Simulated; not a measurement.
Relaxed structures of C2H2S2, singlet (PBE0-D4/def2-TZVP; forces vanish, vibrations not checked; lower isomers may exist, and structures with a doubtful reference or unclear bonds are left out; Å). Program: an electronic-structure code. Basis: def2-TZVPP. Cores are frozen in the correlated methods.

(1) Rank them by CCSD(T) energy, lowest first, and give each one's height above the lowest. Links in brackets join atoms within 1.22 times the sum of their covalent radii (1.1 for two metals). (An estimate is asked for; the value comes from the calculation.)
A.
C₂H₂S₂ ([C][C][SH][SH])
```
6
angstrom
C 1.8730 0.4355 0.0309
C 0.8361 -0.1986 0.3551
S -0.5540 -0.7371 0.9793
S -2.0736 -0.9926 -0.4885
H -0.3903 -2.0847 1.0652
H -2.6590 0.1678 -0.1476
```
B.
C₂H₂S₂ (C#CSS)
```
6
angstrom
C 1.7065 0.5676 -0.0173
C 0.7590 -0.1214 0.2655
S -0.5017 -1.1135 0.7523
S -1.9611 -0.7850 -0.6565
H 2.5414 1.1752 -0.2758
H -2.5441 0.2771 -0.0682
```
C.
C₂H₂S₂ ([CH2][C][S][S])
```
6
angstrom
C 1.7638 0.5579 0.3371
C 0.7713 -0.2724 0.2469
S -0.3747 -1.3583 0.1698
S -2.0944 -0.6857 -0.4318
H 2.4283 0.7367 -0.5055
H 1.9571 1.1086 1.2551
```

No T1 diagnostic of these runs exceeds 0.025. The restricted Hartree–Fock reference is unstable towards an unrestricted one at one or more of these structures.

## Answers

(1) The calculation gives: B (0.0 kJ/mol), C (25.6 kJ/mol), A (312.2 kJ/mol). Heights count from the lowest.

For scale, one of the runs: CCSD(T)/def2-TZVPP, 174 basis functions, launched by `dft run in.yaml --threads 2 --pin off --events-out ev --progress --plain --max-ram 4352MiB`. Hardware: 2 CPU threads of an Arm Neoverse V1, shared host. Wall time 45 s; peak host memory 1.4 GiB.
